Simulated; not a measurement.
**Surface energy of the (110) face (lowest termination tried) of rutile MgF2 at several levels of theory**

No measured value is used here.

```tsv
level (code)	value (J/m²)
PBE	?
PBEsol	0.65
r²SCAN	0.77
```

Problem. Some entries are withheld; supply them.

Solution. 
- PBE, value (J/m²): 0.57

Computed faces are unreconstructed. Each level is taken at its own relaxed cell. The program's density-functional and Hartree–Fock values are scalar-relativistic unless marked +SOC, with PAW data made under PBE.
